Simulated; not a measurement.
Pulling on the C1–S2 bond in CS (multiplicity 1 held). Energies count from the point at 1.532 Å.


Restricted levels (R-, RO-) in cc, def2 and unpolarised 6-31G sets keep to the state of the molecule at rest. Unrestricted levels (U-) break spin symmetry where that is lower. Levels need not reach the same state.

Frozen-core correlation.

Run with Gaussian orbitals. Values without a source in brackets are computed.

Energies in kJ/mol.

| R (Å) | R-HF/cc-pV(D+d)Z | U-HF/cc-pV(D+d)Z | R-SCS-MP2/cc-pV(D+d)Z | U-CCSD(T)/cc-pV(D+d)Z |
|---|---|---|---|---|
| 1.226 | 481 | 481 | 534 | 545 |
| 1.379 | 82 | 82 | 109 | 115 |
| 1.532 | 0 | 0 | 0 | 0 |
| 1.685 | 66 | 65 | 37 | 32 |
| 1.838 | 192 | 164 | 135 | 125 |
| 2.068 | 405 | 285 | 333 | 285 |
| 2.298 | 582 | 355 | 589 | 438 |
| 2.681 | 735 | 382 | 859 | 590 |
| 3.064 | 796 | 387 | 944 | 630 |
| 3.524 | 828 | 391 | 985 | 641 |
| 4.136 | 844 | 394 | 1005 | 646 |
| 4.902 | 850 | 395 | 1012 | 648 |
| 6.128 | 853 | 396 | 1015 | 649 |

Doubts at one or more of the structures used: a restricted determinant that unrestricted orbitals would lower (R-HF/cc-pV(D+d)Z, R-SCS-MP2/cc-pV(D+d)Z); a spin-contaminated determinant (U-HF/cc-pV(D+d)Z, U-CCSD(T)/cc-pV(D+d)Z); T1 above 0.05 (U-CCSD(T)/cc-pV(D+d)Z); the program's own flag: large difference (U-CCSD(T)/cc-pV(D+d)Z); the program's own flag: other amplitudes (U-CCSD(T)/cc-pV(D+d)Z).
